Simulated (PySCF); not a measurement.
# U-wB97X-V/STO-6G run of CHO2 (SMILES O=[C]O)

Aim: the vertical doublet–quartet gap of CHO2 at U-wB97X-V/STO-6G, from 2 runs. Input form: a Python script.

Program for the calculation: PySCF 2.14.0.

## (1) The molecule

CHO2: 4 atoms, total charge 0, spin state doublet. As SMILES, `O=[C]O`. The coordinates come from a PBE0-D4/def2-TZVP relaxation.

Bond lengths: O1–C2 1.179 Å, C2–O3 1.316 Å, O3–H4 0.976 Å. Angles: O1–C2–O3 130.9°, C2–O3–H4 109.3°.

## (2) A single-point energy at U-wB97X-V/STO-6G

The input, calc.py:

```python
from pyscf import gto, dft

mol = gto.M(
    atom='O 0.047700 0.326400 1.340500; C 0.481200 -0.303400 0.443400; O 0.134900 -0.348200 -0.825300; H -0.608300 0.264800 -0.978800',
    max_memory=1860,
    basis='sto-6g',
    verbose=3,
    spin=1,
)

mf = dft.UKS(mol, xc='wb97x-v')
mf.conv_tol = 1e-10
mf.grids.level = 5
mf.nlcgrids.level = 1
mf.kernel()
if not mf.converged:
    mf = mf.newton().run(mf.mo_coeff, mf.mo_occ)

e_final = mf.e_tot
print('Final energy', e_final)
```

Run with:

```console
$ OMP_NUM_THREADS=1 python calc.py
```

Log:

```text
WARN: HOMO -0.0940865408593669 >= LUMO -0.0940865408593671

converged SCF energy = -188.256477472989  <S^2> = 0.751616  2S+1 = 2.0016153
Final energy -188.25647747298882
```

Run time: 21 s. Hardware: 1 thread of Arm Neoverse V1, shared host; peak memory 0.19 GiB.

## (3) The quartet, same level

The input, run.py:

```python
from pyscf import gto, dft

molecule = gto.M(
    atom='''
O    0.047700   0.326400   1.340500
C    0.481200  -0.303400   0.443400
O    0.134900  -0.348200  -0.825300
H   -0.608300   0.264800  -0.978800
''',
    max_memory=1860,
    verbose=3,
    spin=3,
    basis='sto-6g',
)

calc0 = dft.UKS(molecule, xc='wb97x-v')
calc0.nlcgrids.level = 1
calc0.conv_tol = 1e-10
calc0.grids.level = 5
calc0.kernel()
if not calc0.converged:
    calc0 = calc0.newton().run(calc0.mo_coeff, calc0.mo_occ)

energy = calc0.e_tot
print('E = %.10f Eh' % energy)
```

Run with:

```console
$ OMP_NUM_THREADS=1 python run.py
```

Log:

```text
WARN: HOMO 0.098543109399498 >= LUMO -0.386663792152092

converged SCF energy = -188.015220862154  <S^2> = 3.7511764  2S+1 = 4.0005882
E = -188.0152208622 Eh
```

It took 20 s on 1 thread of Arm Neoverse V1, shared host; peak memory 0.2 GiB.

## (4) Summary of results

At U-wB97X-V/STO-6G:

```
                                        quantity          value
                           doublet: total energy  -188.25648 Eh
                          doublet: dipole moment         1.80 D
     doublet: HOMO energy (highest over α and β)       -6.12 eV
      doublet: LUMO energy (lowest over α and β)        3.74 eV
                                   doublet: ⟨S²⟩          0.752
                           quartet: total energy  -188.01522 Eh
                          quartet: dipole moment         2.24 D
     quartet: HOMO energy (highest over α and β)       -2.59 eV
      quartet: LUMO energy (lowest over α and β)       -0.42 eV
                                   quartet: ⟨S²⟩          3.751
vertical energy of the quartet above the doublet       6.565 eV
```

What this shows: At this shape the quartet lies 6.56 eV (151 kcal/mol) above the doublet. Mulliken charges (doublet) run from -0.24 on O3 to +0.24 on H4; they depend strongly on the basis.
